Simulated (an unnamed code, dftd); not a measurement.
Species: CH4, charge 0, singlet. CH4 (methane, SMILES C).
B3LYP-D3(BJ)/def2-TZVP minimum from the unnamed code:
```
C
H 1 1.0892
H 1 1.0892 2 109.47
H 1 1.0892 2 109.47 3 120.00
H 1 1.0892 2 109.47 3 -120.00
```
Charge 0, spin multiplicity 1.

Wanted: enthalpy of formation at 298 K (by atomisation, with harmonic B3LYP-D3(BJ) thermal terms and the atoms' measured values of the G2/97 table; no spin-orbit terms), in kJ/mol. Open shells are spin-unrestricted; no spin-orbit coupling. Cores are frozen in correlated methods. Rows without X2C or -DK are non-relativistic. CBS(X,Y): correlation extrapolated as X^-3, Hartree-Fock from the larger set (Q,5: extrapolated as (X+1)exp(-9√X)). A bracket is a step between two methods taken in the basis named. Functionals run without relativity, which enters their misses. '+ core + X2C': CCSD(T) terms for core correlation (cc-pwCVTZ) and scalar relativity (cc-pVTZ-DK). For partners of very few electrons the exact lower level stands in for a higher one.

Compared with CCSD(T)/CBS(cc-pVQZ,cc-pV5Z) + [CCSDT(Q) - CCSD(T)]/cc-pVQZ + [CCSDTQ - CCSDT(Q)]/cc-pVDZ + core + X2C (unnamed code): -73.6 kJ/mol.

Costs are rough ratios of core time, to one figure, on one kind of shared machine, summed over the single points of the molecules; atoms, geometries and frequencies are left out. The first row took roughly 1 core seconds; short runs hold start-up time.

| level | program | cost relative to the first row | difference (kJ/mol) |
|---|---|---|---|
| B3LYP-D3(BJ)/def2-TZVPD | unnamed code + dftd3 | 1 | -4.8 |
| B3LYP-D4/def2-TZVPD | unnamed code + dftd4 | 1 | -3.5 |
| wB97M-V/def2-TZVPD | unnamed code | 2 | 3.9 |
| CCSD(T)/CBS(cc-pVTZ,cc-pVQZ) | unnamed code | 20 | 1.8 |
| CCSD(T)/CBS(cc-pVTZ,cc-pVQZ) + core + X2C | unnamed code | 40 | -2.3 |
| CCSDT(Q)/cc-pVQZ | unnamed code | 700 | 13.2 |

The dearest row costs roughly 700 times the first. Costs within a factor of two don't rank. The table holds for this case alone.
